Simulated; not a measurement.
Molecular dynamics of C2HClFN

The input (input.yaml):

```yaml
crystal:
  periodic: [false, false, false]
  atoms:
    - { symbol: F, position_ang: [0.046427, 0.232212, 2.092184] }
    - { symbol: C, position_ang: [-0.010529, 0.161115, 0.764513] }
    - { symbol: C, position_ang: [-0.541812, -0.159232, -0.378819] }
    - { symbol: Cl, position_ang: [-1.795019, -0.829714, -1.399107] }
    - { symbol: "N", position_ang: [0.796239, 0.65139, -0.491962] }
    - { symbol: H, position_ang: [1.546795, -0.119771, -0.633009] }
magnetization:
  spin_polarized: true
basis:
  gaussian: { orbitals: STO-3G }
hamiltonian:
  xc: cam_b3lyp
md:
  timestep: 0.25
  n_steps: 150
  ensemble: nve
  temperature: 1000.0
  initial_velocities: maxwell_boltzmann
  seed: 529524
```

Command:

```bash
$ dft run input.yaml --threads 1 --pin off --max-ram 2048MiB --backend cpu --events-out ev --progress --plain --runs-dir out
```

It starts from a relaxed structure.

Output, in part (one step line in 6, the closing report, with atoms numbered from 0):

```
md step     0: t =     0.00 fs  T =  1000.0 K  F+E_penalty+E_count = -18590.59555180 eV  E_kin = 0.517040 eV  conserved = -18590.07851181 eV  (27 SCF iters)
md step     6: t =     1.50 fs  T =   919.0 K  F+E_penalty+E_count = -18590.55358844 eV  E_kin = 0.475157 eV  conserved = -18590.07843172 eV  (34 SCF iters)
md step    12: t =     3.00 fs  T =   746.2 K  F+E_penalty+E_count = -18590.46414738 eV  E_kin = 0.385820 eV  conserved = -18590.07832771 eV  (27 SCF iters)
md step    18: t =     4.50 fs  T =   587.3 K  F+E_penalty+E_count = -18590.38193981 eV  E_kin = 0.303641 eV  conserved = -18590.07829886 eV  (26 SCF iters)
md step    24: t =     6.00 fs  T =   481.9 K  F+E_penalty+E_count = -18590.32741940 eV  E_kin = 0.249138 eV  conserved = -18590.07828169 eV  (26 SCF iters)
md step    30: t =     7.50 fs  T =   450.4 K  F+E_penalty+E_count = -18590.31112203 eV  E_kin = 0.232851 eV  conserved = -18590.07827143 eV  (26 SCF iters)
md step    36: t =     9.00 fs  T =   495.8 K  F+E_penalty+E_count = -18590.33470100 eV  E_kin = 0.256365 eV  conserved = -18590.07833600 eV  (26 SCF iters)
md step    42: t =    10.50 fs  T =   560.4 K  F+E_penalty+E_count = -18590.36810543 eV  E_kin = 0.289741 eV  conserved = -18590.07836462 eV  (26 SCF iters)
md step    48: t =    12.00 fs  T =   612.2 K  F+E_penalty+E_count = -18590.39487065 eV  E_kin = 0.316518 eV  conserved = -18590.07835236 eV  (26 SCF iters)
md step    54: t =    13.50 fs  T =   653.1 K  F+E_penalty+E_count = -18590.41606599 eV  E_kin = 0.337675 eV  conserved = -18590.07839140 eV  (26 SCF iters)
md step    60: t =    15.00 fs  T =   641.8 K  F+E_penalty+E_count = -18590.41026960 eV  E_kin = 0.331840 eV  conserved = -18590.07842999 eV  (26 SCF iters)
md step    66: t =    16.50 fs  T =   541.7 K  F+E_penalty+E_count = -18590.35844993 eV  E_kin = 0.280082 eV  conserved = -18590.07836773 eV  (27 SCF iters)
md step    72: t =    18.00 fs  T =   408.1 K  F+E_penalty+E_count = -18590.28928534 eV  E_kin = 0.210993 eV  conserved = -18590.07829229 eV  (27 SCF iters)
md step    78: t =    19.50 fs  T =   315.1 K  F+E_penalty+E_count = -18590.24118483 eV  E_kin = 0.162904 eV  conserved = -18590.07828115 eV  (27 SCF iters)
md step    84: t =    21.00 fs  T =   283.2 K  F+E_penalty+E_count = -18590.22471171 eV  E_kin = 0.146442 eV  conserved = -18590.07826940 eV  (27 SCF iters)
md step    90: t =    22.50 fs  T =   322.1 K  F+E_penalty+E_count = -18590.24482588 eV  E_kin = 0.166542 eV  conserved = -18590.07828357 eV  (29 SCF iters)
md step    96: t =    24.00 fs  T =   413.9 K  F+E_penalty+E_count = -18590.29236364 eV  E_kin = 0.214023 eV  conserved = -18590.07834056 eV  (26 SCF iters)
md step   102: t =    25.50 fs  T =   504.7 K  F+E_penalty+E_count = -18590.33932076 eV  E_kin = 0.260959 eV  conserved = -18590.07836172 eV  (27 SCF iters)
md step   108: t =    27.00 fs  T =   572.9 K  F+E_penalty+E_count = -18590.37454545 eV  E_kin = 0.296194 eV  conserved = -18590.07835097 eV  (26 SCF iters)
md step   114: t =    28.50 fs  T =   621.2 K  F+E_penalty+E_count = -18590.39962310 eV  E_kin = 0.321209 eV  conserved = -18590.07841377 eV  (26 SCF iters)
md step   120: t =    30.00 fs  T =   594.8 K  F+E_penalty+E_count = -18590.38599139 eV  E_kin = 0.307534 eV  conserved = -18590.07845709 eV  (34 SCF iters)
md step   126: t =    31.50 fs  T =   459.3 K  F+E_penalty+E_count = -18590.31586635 eV  E_kin = 0.237476 eV  conserved = -18590.07839002 eV  (27 SCF iters)
md step   132: t =    33.00 fs  T =   282.6 K  F+E_penalty+E_count = -18590.22441405 eV  E_kin = 0.146114 eV  conserved = -18590.07829959 eV  (27 SCF iters)
md step   138: t =    34.50 fs  T =   160.2 K  F+E_penalty+E_count = -18590.16106225 eV  E_kin = 0.082812 eV  conserved = -18590.07825035 eV  (29 SCF iters)
md step   144: t =    36.00 fs  T =   150.0 K  F+E_penalty+E_count = -18590.15576964 eV  E_kin = 0.077542 eV  conserved = -18590.07822716 eV  (27 SCF iters)
md step   150: t =    37.50 fs  T =   272.9 K  F+E_penalty+E_count = -18590.21940286 eV  E_kin = 0.141120 eV  conserved = -18590.07828269 eV  (40 SCF iters)
Total energy: -18590.21947123 eV, -683.1779646645 hartree
Atom 0 at     0.120231     0.169822     2.081797 Å, force    -0.274315     0.019820     0.650332 eV/Å
Atom 1 at    -0.106434     0.267810     0.785542 Å, force    -0.906279    -0.474226    -1.967041 eV/Å
Atom 2 at    -0.649018     0.072838    -0.416317 Å, force    -1.664143    -0.913099     2.839900 eV/Å
Atom 3 at    -1.739369    -0.853734    -1.394317 Å, force    -0.682873    -0.166093    -0.514065 eV/Å
Atom 4 at     0.744264     0.522763    -0.476389 Å, force     3.105168     2.249383    -1.060761 eV/Å
Atom 5 at     1.341080    -0.348354    -0.625865 Å, force     0.422442    -0.715785     0.051635 eV/Å
Dipole moment:     0.099593    -0.236846     0.338856 e Å
```

All steps were run. The conserved energy stayed within 0.047 meV per atom of its start (net change 0.038 meV per atom), so the integration is sound. A run of 0.037 ps of so small a system gives no equilibrium averages. Limits of this set-up: minimal basis.

The same pairs are bonded in the first frame and the last. Pairs count as bonded within 1.25 times the sum of covalent radii (0.12 Å more for H–H).

Last frame:

```xyz
6
Properties=species:S:1:pos:R:3
F 0.120 0.170 2.082
C -0.106 0.268 0.785
C -0.649 0.073 -0.416
Cl -1.739 -0.854 -1.394
N 0.744 0.523 -0.476
H 1.341 -0.348 -0.626
```

Run time: 4.2 min on 1 thread of Arm Neoverse V2 (shared host), peak memory 0.12 GiB.
